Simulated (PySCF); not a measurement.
# C₃H₆O₂: NMR shifts, electronic excitations and K edges in gas and solvents

Aim: compute the NMR shifts, electronic excitations and K edges of C₃H₆O₂ (`CO[C@H]1CO1`), and see what a dielectric continuum does where one was used.

Programs: PySCF 2.14.0, with density-fitted response routines of our own. Each step states its level of theory. These are calculated values for one molecule, in the gas phase or a continuum, unless marked as measured. Atoms are numbered from 0 throughout.

## 1. Starting geometry

11 atoms, charge 0, multiplicity 1; geometry from: GFN2-xTB. The atoms were then displaced at random by about 0.01 Å, so the start is not that level's minimum.

Bonds of the start (Å): C0–O1 1.44, O1–C2 1.38, C2–C3 1.41, C3–O4 1.39, O4–C2 1.39, C0–H5 1.11, C0–H6 1.10, C0–H7 1.06, C2–H8 1.09, C3–H9 1.11, C3–H10 1.09.

## 2. Geometry optimisation at PBE0-D3(BJ)/def2-SVP

What the job is given:

```
{"job": {"xc": "PBE0", "basis": "def2-SVP", "d3": "d3bj", "grid": 1, "shake": 0.01, "kind": "geom"}, "charge": 0, "multiplicity": 1}
C      1.728330     0.408890     0.035770
O      0.394140     0.441750     0.574780
C     -0.465630    -0.452460    -0.031460
C     -1.826500    -0.107040    -0.152740
O     -1.000510    -0.127680    -1.267560
H      1.685670     0.712430    -1.029460
H      2.286200     1.166880     0.596690
H      2.180820    -0.549490     0.136760
H     -0.146410    -1.491400     0.093170
H     -2.608610    -0.896680    -0.116480
H     -2.189400     0.868970     0.184790
```

On the command line:

```console
> OMP_NUM_THREADS=1 python probes_run.py task.json out
```

One launch serves the whole session: the jobs run in the order shown.

The program printed:

```text
step   0  E = -267.81700658  max force = 0.053998
step   1  E = -267.82117916  max force = 0.009609
step   2  E = -267.82169913  max force = 0.005072
step   3  E = -267.82172782  max force = 0.005363
step   4  E = -267.82192959  max force = 0.000978
step   5  E = -267.82196111  max force = 0.000497
step   6  E = -267.82198781  max force = 0.000541
step   7  E = -267.82199556  max force = 0.000341
optimisation converged
```

It took 19 s on 1 thread of Arm Neoverse V2, shared host; peak memory 0.4 GiB.

Step by step:

```csv
step,energy from step 0 (eV),largest force component (eV/Å)
0,0.0000,2.7767
1,-0.1135,0.4941
2,-0.1277,0.2608
3,-0.1285,0.2758
4,-0.1340,0.0503
5,-0.1348,0.0256
6,-0.1355,0.0278
7,-0.1358,0.0175
```

Close pairs (by a distance rule), those that changed most:

```csv
bond,before (Å),after (Å),change (Å)
C2–C3,1.409,1.454,+0.044
C0–H7,1.065,1.107,+0.042
C0–O1,1.439,1.405,-0.034
C3–O4,1.388,1.421,+0.033
O1–C2,1.381,1.362,-0.018
C3–H9,1.112,1.097,-0.015
C2–O4,1.385,1.400,+0.014
C2–H8,1.094,1.103,+0.009
```

The next job starts from the end point, and lists it.

```csv
at the end point,value
point group (found at 0.08 Å tolerance),C1
"rotational constants (GHz, main isotopes)","15.115, 3.691, 3.326"
dipole moment (D),1.23
```

## 3. Nuclear shieldings: PBE0/pcSseg-1 in dichloromethane

What the job is given:

```
{"job": {"kind": "nmr", "xc": "PBE0", "basis": "pcSseg-1", "solvent": "dichloromethane", "pop": true}, "charge": 0, "multiplicity": 1}
C      1.672072     0.477434    -0.240542
O      0.468497     0.487084     0.484613
C     -0.413595    -0.469319     0.080792
C     -1.832971    -0.158829     0.127196
O     -1.124273    -0.234127    -1.102106
H      1.499478     0.691292    -1.309409
H      2.317587     1.259316     0.180364
H      2.192049    -0.495557    -0.153848
H     -0.048385    -1.504451     0.193074
H     -2.573928    -0.948817     0.302812
H     -2.121607     0.851095     0.442935
```

Level: GIAO PBE0/pcSseg-1 NMR shielding, non-relativistic, IEF-PCM dichloromethane.

The program printed:

```text
coarse grid: 9152 points
cycle   1  E = -267.8614152067  dE =  7.923e-01  |g| = 6.836e-01  |ddm| = 2.815e+00
cycle   2  E = -267.7759868542  dE =  8.543e-02  |g| = 9.837e-01  |ddm| = 9.826e-01
cycle   3  E = -267.9427003929  dE = -1.667e-01  |g| = 6.857e-02  |ddm| = 6.039e-01
cycle   4  E = -267.9432973125  dE = -5.969e-04  |g| = 4.060e-02  |ddm| = 6.064e-02
cycle   5  E = -267.9435776277  dE = -2.803e-04  |g| = 8.003e-03  |ddm| = 2.718e-02
cycle   6  E = -267.9435876563  dE = -1.003e-05  |g| = 2.624e-03  |ddm| = 6.216e-03
cycle   7  E = -267.9435891179  dE = -1.462e-06  |g| = 2.773e-04  |ddm| = 1.734e-03
final grid: 88272 points
cycle   8  E = -267.9945469418  dE = -1.524e-05  |g| = 1.252e-02  |ddm| = 1.845e-02
cycle   9  E = -267.9945179396  dE =  2.900e-05  |g| = 1.807e-02  |ddm| = 1.544e-02
cycle  10  E = -267.9945743342  dE = -5.639e-05  |g| = 1.153e-03  |ddm| = 9.382e-03
cycle  11  E = -267.9945745939  dE = -2.597e-07  |g| = 1.910e-04  |ddm| = 7.510e-04
cycle  12  E = -267.9945745978  dE = -3.893e-09  |g| = 1.154e-04  |ddm| = 1.947e-04
cycle  13  E = -267.9945746003  dE = -2.454e-09  |g| = 9.869e-06  |ddm| = 7.960e-05
cycle  14  E = -267.9945746003  dE = -1.580e-11  |g| = 4.035e-06  |ddm| = 9.197e-06
converged SCF energy = -267.9945746003

GIAO shielding tensors (ppm)
atom      isotropic    diamagn.    paramagn.     s11        s22        s33       span
  0 C      128.988     244.907    -115.919     99.444    104.815    182.703     83.259
  1 O      282.400     397.254    -114.854    198.846    293.708    354.647    155.801
  2 C      108.483     244.310    -135.827     60.196     95.341    169.912    109.716
  3 C      138.132     253.136    -115.004     93.601    145.314    175.482     81.881
  4 O      294.911     397.689    -102.778    126.975    331.374    426.384    299.409
  5 H       27.798      29.271      -1.473     23.349     26.330     33.717     10.368
  6 H       27.631      28.049      -0.418     23.832     25.211     33.849     10.016
  7 H       27.921      28.594      -0.673     24.370     25.596     33.799      9.429
  8 H       26.986      29.111      -2.125     20.993     26.041     33.924     12.931
  9 H       28.564      28.463       0.101     23.312     25.735     36.645     13.333
 10 H       28.569      29.766      -1.198     23.381     27.173     35.151     11.770
```

It took 6.3 s on 1 thread of Arm Neoverse V2, shared host; peak memory 0.58 GiB.

The references, computed at this level on geometries of the same kind, shield at (ppm): ¹H TMS 31.24, ¹³C TMS 185.3, ¹⁷O H2O 342.0. Their shielding less the atom's gives the shift. The references are single molecules in the same continuum, so shifts against H2O, NH3, PH3, H3PO4 or CFCl3 are not on the usual liquid scales and can be off by tens of ppm. Atoms listed in one row are averaged.

```csv
atoms,environment,σ (ppm),δ (ppm)
C2,epoxide ring carbon,108.5,76.8
C0,methyl carbon bonded to O,129.0,56.3
C3,epoxide ring carbon,138.1,47.2
H8,hydrogen on an epoxide ring carbon,26.99,4.26
"H5, H6, H7",hydrogen on a methyl carbon bonded to O,27.78,3.46
H9,hydrogen on an epoxide ring carbon,28.56,2.68
H10,hydrogen on an epoxide ring carbon,28.57,2.67
O1,ether oxygen,282.4,59.6
O4,ether oxygen,294.9,47.1
```

Charges from the same density, by scheme (e):

```csv
atoms,Mulliken,IAO,Hirshfeld,ESP fit
C0,-0.06,-0.21,-0.04,-0.06
O1,-0.49,-0.39,-0.15,-0.31
C2,0.24,0.25,0.08,0.06
C3,0.00,-0.09,-0.02,-0.15
O4,-0.45,-0.44,-0.20,-0.30
```

Mayer bond orders: C0–O1 0.91, O1–C2 1.01, C2–C3 1.04, C3–O4 0.91, O4–C2 0.94.

Ring of atoms C2, C3, O4: NICS(0) -44.0, NICS(1) -6.2, NICS(1)zz -19.1 ppm (means of both faces).

The two faces differ (NICS(1)zz -22.4 and -15.8 ppm).

In rings of three or four atoms NICS is ruled by the nearby σ bonds, so it says little on aromaticity.

## 4. Nuclear shieldings: PBE0/pcSseg-1 in tetrahydrofuran

The job, as its differences from that of step 3:

```diff
@@ -1,2 +1,2 @@
-{"job": {"kind": "nmr", "xc": "PBE0", "basis": "pcSseg-1", "solvent": "dichloromethane", "pop": true}, "charge": 0, "multiplicity": 1}
+{"job": {"kind": "nmr", "xc": "PBE0", "basis": "pcSseg-1", "solvent": "tetrahydrofuran", "pop": false}, "charge": 0, "multiplicity": 1}
 C      1.672072     0.477434    -0.240542
```

With the program's defaults for keys left out, this is: GIAO PBE0/pcSseg-1 NMR shielding, non-relativistic, IEF-PCM tetrahydrofuran.

The program printed:

```text
coarse grid: 9152 points
cycle   1  E = -267.8609400736  dE =  7.928e-01  |g| = 6.842e-01  |ddm| = 2.815e+00
cycle   2  E = -267.7748531577  dE =  8.609e-02  |g| = 9.860e-01  |ddm| = 9.874e-01
cycle   3  E = -267.9424328130  dE = -1.676e-01  |g| = 6.900e-02  |ddm| = 6.071e-01
cycle   4  E = -267.9430353043  dE = -6.025e-04  |g| = 4.099e-02  |ddm| = 6.127e-02
cycle   5  E = -267.9433210557  dE = -2.858e-04  |g| = 8.033e-03  |ddm| = 2.747e-02
cycle   6  E = -267.9433311704  dE = -1.011e-05  |g| = 2.635e-03  |ddm| = 6.252e-03
cycle   7  E = -267.9433326457  dE = -1.475e-06  |g| = 2.799e-04  |ddm| = 1.745e-03
final grid: 88272 points
cycle   8  E = -267.9942920080  dE = -1.523e-05  |g| = 1.252e-02  |ddm| = 1.845e-02
cycle   9  E = -267.9942629091  dE =  2.910e-05  |g| = 1.809e-02  |ddm| = 1.545e-02
cycle  10  E = -267.9943194044  dE = -5.650e-05  |g| = 1.160e-03  |ddm| = 9.401e-03
cycle  11  E = -267.9943196673  dE = -2.629e-07  |g| = 1.923e-04  |ddm| = 7.563e-04
cycle  12  E = -267.9943196713  dE = -3.976e-09  |g| = 1.156e-04  |ddm| = 1.963e-04
cycle  13  E = -267.9943196738  dE = -2.463e-09  |g| = 9.934e-06  |ddm| = 8.001e-05
cycle  14  E = -267.9943196738  dE = -1.478e-11  |g| = 4.047e-06  |ddm| = 9.270e-06
converged SCF energy = -267.9943196738

GIAO shielding tensors (ppm)
atom      isotropic    diamagn.    paramagn.     s11        s22        s33       span
  0 C      128.984     244.899    -115.914     99.454    104.837    182.663     83.209
  1 O      282.239     397.220    -114.981    198.640    293.575    354.502    155.862
  2 C      108.468     244.317    -135.849     60.180     95.340    169.883    109.703
  3 C      138.143     253.127    -114.984     93.628    145.306    175.495     81.867
  4 O      294.589     397.638    -103.049    126.548    331.036    426.183    299.634
  5 H       27.797      29.269      -1.472     23.348     26.330     33.712     10.364
  6 H       27.635      28.054      -0.419     23.838     25.217     33.850     10.013
  7 H       27.934      28.606      -0.672     24.382     25.610     33.809      9.427
  8 H       26.999      29.125      -2.126     21.005     26.059     33.934     12.929
  9 H       28.575      28.473       0.102     23.322     25.752     36.652     13.330
 10 H       28.573      29.769      -1.196     23.382     27.180     35.156     11.773
```

Wall time 5.4 s (1 thread of Arm Neoverse V2, shared host); peak memory 0.57 GiB.

In short: δ C2 76.8, C0 56.3, C3 47.1, O1 59.6, H8 4.24, H5 3.46 ppm (means over like atoms).

## 5. Excited states and response: B3LYP/def2-SVPD

The job, as its differences from that of step 4:

```diff
@@ -1,2 +1,2 @@
-{"job": {"kind": "nmr", "xc": "PBE0", "basis": "pcSseg-1", "solvent": "tetrahydrofuran", "pop": false}, "charge": 0, "multiplicity": 1}
+{"job": {"kind": "uv", "xc": "B3LYP", "basis": "def2-SVPD", "dynamic": true, "nstates": 6, "ntriplets": 0}, "charge": 0, "multiplicity": 1}
 C      1.672072     0.477434    -0.240542
```

Method: TDDFT B3LYP/def2-SVPD, vertical, gas phase, core orbitals frozen in the response.

The program printed:

```text
coarse grid: 9152 points
cycle   1  E = -267.9779416884  dE =  7.440e-01  |g| = 7.256e-01  |ddm| = 4.260e+00
cycle   2  E = -267.7896486564  dE =  1.883e-01  |g| = 1.238e+00  |ddm| = 1.876e+00
cycle   3  E = -268.0762617164  dE = -2.866e-01  |g| = 1.005e-01  |ddm| = 1.193e+00
cycle   4  E = -268.0774045998  dE = -1.143e-03  |g| = 6.714e-02  |ddm| = 1.433e-01
cycle   5  E = -268.0782226339  dE = -8.180e-04  |g| = 1.181e-02  |ddm| = 6.076e-02
cycle   6  E = -268.0782457343  dE = -2.310e-05  |g| = 4.429e-03  |ddm| = 1.656e-02
cycle   7  E = -268.0782501168  dE = -4.382e-06  |g| = 4.784e-04  |ddm| = 5.274e-03
final grid: 88272 points
cycle   8  E = -268.1370112455  dE = -3.207e-05  |g| = 5.028e-03  |ddm| = 8.222e-02
cycle   9  E = -268.1370063163  dE =  4.929e-06  |g| = 7.200e-03  |ddm| = 1.164e-02
cycle  10  E = -268.1370164127  dE = -1.010e-05  |g| = 8.693e-04  |ddm| = 6.551e-03
cycle  11  E = -268.1370165700  dE = -1.573e-07  |g| = 1.468e-04  |ddm| = 9.101e-04
cycle  12  E = -268.1370165715  dE = -1.468e-09  |g| = 1.171e-04  |ddm| = 2.164e-04
cycle  13  E = -268.1370165741  dE = -2.589e-09  |g| = 1.326e-05  |ddm| = 1.050e-04
cycle  14  E = -268.1370165741  dE = -3.467e-11  |g| = 3.514e-06  |ddm| = 2.149e-05
converged SCF energy = -268.1370165741

Static polarisability (au): isotropic 45.329, principal 39.150 41.442 55.394

Singlet excitations
state   eV       nm        f      main configurations
  1   7.5347    164.6   0.00316   H->L 0.88, H-1->L 0.09
  2   7.7250    160.5   0.03837   H-1->L 0.80, H->L+1 0.11
  3   7.9037    156.9   0.01773   H->L+1 0.79
  4   8.0242    154.5   0.00757   H->L+2 0.46, H->L+3 0.28
  5   8.1004    153.1   0.00712   H-1->L+1 0.86
  6   8.2697    149.9   0.01044   H->L+3 0.49, H->L+2 0.42
```

Run time: 12 s. Hardware: 1 thread of Arm Neoverse V2, shared host; peak memory 0.67 GiB.

The orbitals next to the gap, with their largest atomic shares:

```csv
orbital,eV,atoms
HOMO−3,-9.98,"O1 28 %, C0 23 %, H6 13 %"
HOMO−2,-8.65,"O4 29 %, C3 23 %, C2 20 %"
HOMO−1,-8.07,"O1 40 %, O4 22 %, C0 9 %"
HOMO,-7.88,"O4 46 %, O1 28 %, C3 8 %"
LUMO,0.59,"C0 27 %, C2 12 %, H7 12 %"
LUMO+1,0.92,"C3 22 %, H9 20 %, H10 11 %"
LUMO+2,1.29,"O4 25 %, O1 13 %, H8 13 %"
```

With each of the 6 states as a Gaussian band of 0.4 eV half-width at 1/e, the curve within the window shown has maxima at 158 nm (ε 2,800) L/(mol cm). Beyond the last state computed it falls off for lack of states. The curve at chosen wavelengths:

nm, ε (L/mol/cm) and a bar:
```
      145        424 ####
      146        569 ######
      148        932 ##########
      149       1146 ############
      150       1374 ###############
      152       1849 ####################
      153       2079 ######################
      155       2475 ###########################
      156       2621 ############################
      157       2721 ##############################
      159       2760 ##############################
      160       2696 #############################
      161       2580 ############################
      163       2222 ########################
      164       2000 ######################
      165       1765 ###################
      167       1297 ##############
      168       1081 ###########
      169        884 #########
      171        562 ######
      172        436 ####
      174        251 ##
      175        186 ##
      176        136 #
      178         70 
      179         49
```

Further results of this job:

```csv
property,computed
dipole moment (D),1.23
polarisability (Å³),6.72
HOMO–LUMO gap (eV),8.47
−ε(HOMO) (eV),7.88
C6 with itself (au),957
```

(Part 1 of 2 ends here.)
